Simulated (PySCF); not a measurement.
Complexes of carbon monoxide

Gas-phase complexes of carbon monoxide, each in one structure from a short search with a few starts, optimised by PBE0-D3(BJ)/def2-SVPD or PBE0-D3(BJ)/def2-TZVPD; other ways of binding may lie lower. Energies in kcal/mol, wB97M-D3(BJ)/def2-TZVPD, counterpoise-corrected (PySCF): interaction is complex less parts frozen as they stand in it, binding adds what it costs to deform them. Contacts are written partner···carbon monoxide; electrostatic, Pauli and orbital are terms of the uncorrected same energy, whose rest is dispersion or correlation.

21 other partners are left out, for which the search missed the form known or expected to bind best.

Frequency runs check only 3 of the 6 structures; these show no clear imaginary mode. 1 further partner within 0.25 kcal/mol of a listed one is not ranked.

(1) Order these partners of carbon monoxide by binding energy, strongest first: aluminium trifluoride, BeF2, methane, hydrogen sulfide, methanol, fluoromethane.

## Answers

(1) aluminium trifluoride (-13.8), BeF2 (-6.0), methanol (-1.9), fluoromethane (-1.1), hydrogen sulfide (-0.8), methane (-0.5).
```csv
partner,contact,distance (Å),binding,interaction,electrostatic,Pauli,orbital
aluminium trifluoride,Al···C,2.18,-13.8,-16.9,-27.4,34.1,-22.9
BeF2,Be···C,1.99,-6.0,-11.4,-22.2,30.1,-19.0
methanol,H···C,2.31,-1.9,-1.9,-3.0,3.2,-1.5
fluoromethane,F···C,3.07,-1.1,-1.1,-1.3,1.2,-0.3
hydrogen sulfide,H···C,2.72,-0.8,-0.8,-1.2,1.3,-0.4
methane,C···C,3.74,-0.5,-0.5,-0.2,0.3,-0.1
```

Time and hardware: 10 timed runs behind this (inputs of 4 to 8 atoms) needed 4.3 s to 6.1 min of wall time each (median 32 s), on one thread of various AMD EPYC and Arm Neoverse processors. The hosts were shared with other jobs.
